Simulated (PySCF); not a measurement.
Gas-phase reaction: Al + 2 CHCl + 2 C4H8 (1-butene) → Al(CH3)Cl2 + 3 C3H5 (allyl)

Computed with PySCF and rigid-rotor harmonic-oscillator thermochemistry at 1 bar. S°(298 K) at PBE0/def2-TZVP differs from the NASA 1993 table for C4H8 (1-butene) (-15 J/mol/K), C3H5 (allyl) (-17 J/mol/K); whether the harmonic model or the table's entry is off was not settled. † marks an energy on the PBE0/def2-TZVP geometry and frequencies; other levels use their own. CCSD(T) freezes the core. 6-31G* has spherical d functions here. Open shells (unrestricted): Al (multiplicity 2, electronic degeneracy 6), C3H5 (allyl) (multiplicity 2); the rest are closed-shell singlets. Spin-orbit splitting is ignored; it lowers the true energy and changes the entropy of Al. B3LYP is the form with VWN-RPA correlation. Methyl groups turn as free rotors in Al(CH3)Cl2. Al(CH3)Cl2: computed as isolated molecules; such fragments, hydroxides, amides, oligomers or adducts are transient or little studied in the gas. CCSD(T) isn't extrapolated to the basis-set limit. The harmonic model lacks anharmonicity and excited electronic states, which grow with temperature; levels with a mode under 35 cm⁻¹ are left out. Internal rotation in C4H8 (1-butene) is treated as a harmonic vibration of one conformer, which makes the entropy rough. Warning, large T1 diagnostic: CHCl (CCSD(T)/def2-SVP†). Warning, spin contamination: C3H5 (allyl) (CCSD(T)/def2-SVP†, HF/6-31G*).

ΔH° and ΔS° at 298 K: B3LYP/6-31G* -917 kJ, -115 J/K; BLYP/def2-TZVP† -905 kJ, -113 J/K; CCSD(T)/def2-SVP† -890 kJ, -113 J/K; HF/6-31G* -1039 kJ, -113 J/K; M06-2X/def2-TZVP† -906 kJ, -113 J/K.

With the heat capacities included, give log10 K (1 bar) at 500, 600, 1000, 1400, 2000 K from B3LYP/6-31G*, BLYP/def2-TZVP†, CCSD(T)/def2-SVP†, HF/6-31G*, M06-2X/def2-TZVP†.


```csv
T (K),B3LYP/6-31G*,BLYP/def2-TZVP†,CCSD(T)/def2-SVP†,HF/6-31G*,M06-2X/def2-TZVP†
500,89.9,88.7,87.2,102.8,88.8
600,74.0,73.0,71.8,84.8,73.1
1000,42.3,41.8,41.0,49.0,41.8
1400,28.8,28.4,27.9,33.7,28.4
2000,18.6,18.4,18.0,22.2,18.4
```
